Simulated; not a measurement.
Gas-phase electronic energies from the program, PBE0-D4/def2-TZVP geometries. CBS: MP2 limit from def2 TZ/QZ plus the TZ coupled-cluster correction, frozen cores. This one scheme is used for every species. DFT in def2-TZVPP. B3LYP here is the variant with VWN-RPA as its local correlation; programs differ in this. Each species was taken in one conformer, which may not be the lowest.

Consider the hydrogenolysis of a C–C bond: `C=C(C)C=S` + H₂ → `C=S` + `C=CC`.

```tsv
level	ΔE (kcal/mol)
B3LYP-D4	0.8
r2SCANh-D4	2.2
BLYP	-2.0
BHLYP	-3.9
RPA@PBE/def2-TZVPP	-1.7
CCSD(T)/def2-TZVPP	-1.0
MP2/def2-QZVPP	2.5
SCS-MP2/def2-QZVPP	-0.3
```

(1) What does CCSD(T)/CBS give? (An estimate is asked.)

Largest T1 diagnostic among the species: 0.016.

## Answers

(1) The calculation gave: -0.5 kcal/mol. The listed levels differ from it by 1.3, 2.7, -1.5, -3.4, -1.2, -0.5, 3.0, 0.2 kcal/mol.

From BLYP to BHLYP (50 % exact exchange), in def2-TZVPP and without D4, ΔE moves by −1.9 kcal/mol. The D4 term adds +3.4 kcal/mol with B3LYP and +1.9 kcal/mol with PBE0; it sums over pairs of atoms, weighted by their polarisabilities, and B3LYP, whose exchange is more repulsive, gets the larger term.

CCSD(T)/CBS has its own doubt, a few kJ/mol and more with outer-core shells, so smaller differences from it don't rank the levels.

Wall-clock times of runs on species here (2 to 11 atoms): PBE0-D4/def2-TZVPP single point (4 runs), 0.05 to 2.9 s each; PBE0-D4/def2-TZVP vibrational analysis (4 runs), 0.15 s to 2.4 min each. They ran on 2 to 4 threads of Arm Neoverse V1 (where recorded). Some hosts were shared with other jobs. The program was a development build.
